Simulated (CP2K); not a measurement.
**AM1 run of C3H4FS− (SMILES C/C=C(/F)[S-])**

What is the vertical electron affinity of C3H4FS− at AM1? Input form: an ASE script.

The calculation is run with CP2K 2026.2.

### 1 The system as given

The species is C3H4FS− (9 atoms), meant as a singlet with charge -1. SMILES: `C/C=C(/F)[S-]`. The shape is that of a GFN2-xTB optimisation.

Bond lengths: C1–C2 1.498 Å, C2–C3 1.342 Å, C3–F4 1.402 Å, C3–S5 1.684 Å, C1–H6 1.091 Å, C1–H7 1.093 Å, C1–H8 1.093 Å, C2–H9 1.082 Å. Some angles: C1–C2–C3 122.0°, C2–C3–F4 114.6°, C2–C3–S5 128.7°, F4–C3–S5 116.6°, C1–C2–H9 118.5°, C3–C2–H9 119.5°, C2–C1–H6 110.9°, C2–C1–H7 110.8°, C2–C1–H8 110.8°, H6–C1–H7 108.7°.

### 2 Energy and gradient at AM1

molecule.xyz reads:

```xyz
9

C     -0.782350    -0.836070    -0.254870
C      0.246830    -0.087470     0.534620
C      0.823650     1.032500     0.070800
F      1.764370     1.606980     0.936420
S      0.565170     1.822560    -1.394050
H     -1.122580    -1.718710     0.287810
H     -0.377620    -1.151570    -1.219740
H     -1.645750    -0.201140    -0.469180
H      0.528290    -0.467070     1.508200
```

job.py reads:

```python
import numpy as np
from ase.io import read
from ase.calculators.cp2k import CP2K

atoms = read("molecule.xyz")
atoms.set_cell([11.4, 11.5, 10.9])
atoms.center()
inp = """
&FORCE_EVAL
   METHOD Quickstep
   &DFT
      CHARGE -1
      MULTIPLICITY 1
      ! Quickstep
      &QS
         METHOD AM1
         EPS_DEFAULT 1.0E-10
         &SE
            &COULOMB
               CUTOFF [angstrom] 50
               RC_RANGE [angstrom] 0
            &END COULOMB
            &EXCHANGE
               CUTOFF [angstrom] 50
               RC_RANGE [angstrom] 0
            &END EXCHANGE
         &END SE
      &END QS
      &POISSON
         PERIODIC NONE
         POISSON_SOLVER ANALYTIC
      &END POISSON
      &SCF
         SCF_GUESS ATOMIC
         EPS_SCF 1.0E-06
         MAX_SCF 150
         ADDED_MOS 2
         &DIAGONALIZATION
            ALGORITHM STANDARD
         &END DIAGONALIZATION
         &MIXING
            METHOD DIRECT_P_MIXING
            ALPHA 0.4
         &END MIXING
      &END SCF
      &PRINT
         &MOMENTS
            PERIODIC F
            REFERENCE COM
            MAX_MOMENT 1
         &END MOMENTS
         &MO ON
            ENERGIES T
            OCCUPATION_NUMBERS T
            NDIGITS 6
            &EACH
               QS_SCF 0
            &END EACH
            ADD_LAST NUMERIC
         &END MO
         &HIRSHFELD OFF
         &END HIRSHFELD
      &END PRINT
   &END DFT
   &SUBSYS
   &END SUBSYS
&END FORCE_EVAL
"""
cp2k = CP2K(command="cp2k.psmp -s", label="qs", inp=inp, basis_set=None, basis_set_file=None, potential_file=None, pseudo_potential=None, xc=None, cutoff=None, max_scf=None, charge=None, uks=False,
            force_eval_method=None, print_level="LOW", poisson_solver=None, stress_tensor=False)
atoms.calc = cp2k
print("E / eV:", round(atoms.get_potential_energy(), 6))
forces = atoms.get_forces()
print(np.array2string(forces, precision=5, suppress_small=True))
print("largest force / (eV/A): %.4f" % np.linalg.norm(forces, axis=1).max())
```

The run is started by

```bash
$ OMP_NUM_THREADS=1 python job.py
```

The log of the run:

```text
E / eV: -1119.631042
[[ 1.25033  0.882    0.99244]
 [-1.47873 -1.38996 -0.72095]
 [ 1.54828  2.02628  0.02889]
 [-0.81499 -0.38837 -0.89417]
 [ 0.04377 -0.3352   0.50714]
 [-0.25969 -0.78597  0.55947]
 [ 0.46899 -0.27801 -0.82256]
 [-0.74502  0.63285 -0.0983 ]
 [-0.01294 -0.36363  0.44805]]
largest force / (eV/A): 2.5503
```

qs.out, shortened:

```text
CP2K| version string:                                       CP2K version 2026.2
[...]
 GLOBAL| Method name                                                        CP2K
[...]
 GLOBAL| Run type                                                   ENERGY_FORCE
[...]
 *** WARNING in qs_kind_types.F:2264 :: Information provided in the input ***
 *** file regarding BASIS for KIND <C> will be ignored!                   ***
 *** WARNING in qs_kind_types.F:2264 :: Information provided in the input ***
 *** file regarding BASIS for KIND <F> will be ignored!                   ***
 *** WARNING in qs_kind_types.F:2264 :: Information provided in the input ***
 *** file regarding BASIS for KIND <S> will be ignored!                   ***
 *** WARNING in qs_kind_types.F:2264 :: Information provided in the input ***
 *** file regarding BASIS for KIND <H> will be ignored!                   ***
[...]
  *** SCF run converged in    16 steps ***
[...]
 SE_DIPOLE| Moment [Debye]          0.42157784       2.86187822      -2.98448240
 SE_DIPOLE| Derivative [a.u.]       0.00000000       0.00000000       0.00000000
 ENERGY| Total FORCE_EVAL ( QS ) energy [hartree]            -41.145685497887094
[...]
```

It took 0.89 s on 1 thread of Arm Neoverse V1, shared host.

### 3 Doublet [C3H4FS]2− at the same level

molecule.xyz is that of step 2.

calc.py reads:

```python
import numpy as np
from ase.io import read
from ase.calculators.cp2k import CP2K

atoms = read("molecule.xyz")
atoms.set_cell([11.4, 11.5, 10.9])
atoms.center()
cp2k_input = """
&FORCE_EVAL
    METHOD QUICKSTEP
    &DFT
        CHARGE -2
        MULTIPLICITY 2
        UKS T
        &QS
            METHOD AM1
            EPS_DEFAULT 1.0E-10
            &SE
                &COULOMB
                    CUTOFF [angstrom] 50
                    RC_RANGE [angstrom] 0
                &END COULOMB
                &EXCHANGE
                    CUTOFF [angstrom] 50
                    RC_RANGE [angstrom] 0
                &END EXCHANGE
            &END SE
        &END QS
        &POISSON
            PERIODIC NONE
            POISSON_SOLVER ANALYTIC
        &END POISSON
        # SCF settings
        &SCF
            SCF_GUESS ATOMIC
            EPS_SCF 1.0E-06
            MAX_SCF 100
            ADDED_MOS 8
            &DIAGONALIZATION
                ALGORITHM STANDARD
            &END DIAGONALIZATION
            &MIXING
                METHOD DIRECT_P_MIXING
                ALPHA 0.4
            &END MIXING
        &END SCF
        # extra output
        &PRINT
            &MOMENTS
                PERIODIC F
                REFERENCE COM
                MAX_MOMENT 1
            &END MOMENTS
            &MO ON
                ENERGIES T
                OCCUPATION_NUMBERS T
                NDIGITS 6
                &EACH
                    QS_SCF 0
                &END EACH
                ADD_LAST NUMERIC
            &END MO
            &HIRSHFELD OFF
            &END HIRSHFELD
        &END PRINT
    &END DFT
    &SUBSYS
    &END SUBSYS
&END FORCE_EVAL
"""
calculator = CP2K(command="cp2k.psmp -s", label="job", inp=cp2k_input, basis_set=None, basis_set_file=None, potential_file=None, pseudo_potential=None, xc=None, cutoff=None, max_scf=None, charge=None, uks=False,
            force_eval_method=None, print_level="LOW", poisson_solver=None, stress_tensor=False)
atoms.calc = calculator
print("E / eV:", round(atoms.get_potential_energy(), 6))
forces = atoms.get_forces()
print(np.array2string(forces, precision=5, suppress_small=True))
print("largest force / (eV/A): %.4f" % np.linalg.norm(forces, axis=1).max())
```

The run is started by

```bash
$ OMP_NUM_THREADS=1 python calc.py
```

The log of the run:

```text
E / eV: -1113.517395
[[ 1.62724  1.25402  1.1543 ]
 [-1.9185  -2.62462  0.11845]
 [ 1.86072  2.69991 -0.30173]
 [-0.42547 -0.51102 -0.07087]
 [-0.26871  0.50731 -1.12173]
 [-0.38377 -0.98162  0.59999]
 [ 0.41148 -0.33366 -0.85233]
 [-0.80936  0.57732 -0.12712]
 [-0.09363 -0.58766  0.60104]]
largest force / (eV/A): 3.2929
```

job.out, shortened:

```text
CP2K| version string:                                       CP2K version 2026.2
[...]
 GLOBAL| Method name                                                        CP2K
[...]
 GLOBAL| Run type                                                   ENERGY_FORCE
[...]
 *** WARNING in qs_kind_types.F:2264 :: Information provided in the input ***
 *** file regarding BASIS for KIND <C> will be ignored!                   ***
 *** WARNING in qs_kind_types.F:2264 :: Information provided in the input ***
 *** file regarding BASIS for KIND <F> will be ignored!                   ***
 *** WARNING in qs_kind_types.F:2264 :: Information provided in the input ***
 *** file regarding BASIS for KIND <S> will be ignored!                   ***
 *** WARNING in qs_kind_types.F:2264 :: Information provided in the input ***
 *** file regarding BASIS for KIND <H> will be ignored!                   ***
[...]
  *** SCF run converged in    31 steps ***
[...]
 SE_DIPOLE| Moment [Debye]          0.10955624       3.58974656      -4.45444445
 SE_DIPOLE| Derivative [a.u.]       0.00000000       0.00000000       0.00000000
 ENERGY| Total FORCE_EVAL ( QS ) energy [hartree]            -40.921013082192871
[...]
```

It took 0.95 s on 1 thread of Arm Neoverse V1, shared host.

### 4 Results

At AM1:

```
                                              quantity           value
                         singlet C3H4FS−: total energy    -41.14569 Eh
                          singlet C3H4FS−: HOMO energy        -2.97 eV
                          singlet C3H4FS−: LUMO energy         5.90 eV
                        singlet C3H4FS−: HOMO–LUMO gap         8.87 eV
                    singlet C3H4FS−: heat of formation  -60.1 kcal/mol
                      doublet [C3H4FS]2−: total energy    -40.92101 Eh
doublet [C3H4FS]2−: HOMO energy (highest over α and β)         5.47 eV
 doublet [C3H4FS]2−: LUMO energy (lowest over α and β)        12.37 eV
                 doublet [C3H4FS]2−: heat of formation   80.8 kcal/mol
   vertical electron affinity (to the doublet dianion)       -6.114 eV
```

What this shows: The dianion lies 6.11 eV (141 kcal/mol) above the anion: the electron isn't bound at this level. The HOMO (doublet [C3H4FS]2−) lies at positive energy, 5.47 eV: the electron is unbound at this level or held by a compact basis; values depend on the basis.
